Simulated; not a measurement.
Results of PBE (plane waves, PAW) for InSe (R3m, No. 160).

Run with plane-wave cutoff 500 eV, scalar-relativistic PAW data made under PBE.

Computed at the level's own relaxed cell.

Problem. What does this level give for the equilibrium volume per atom, lattice parameter a and c axis length?

Solution. 
- equilibrium volume per atom: 33.52 Å³/atom
- lattice parameter a: 4.087 Å
- c axis length: 27.803 Å

Note: the volume lies 15 % above that of the published cell; the cell has widely spaced layers and the level no dispersion term, so their spacing and the moduli can rest on weak binding.

Spin–orbit coupling is not included.

Static lattice: no zero-point or thermal effects.

Cost on a shared machine: around 20 core-minutes (rough).
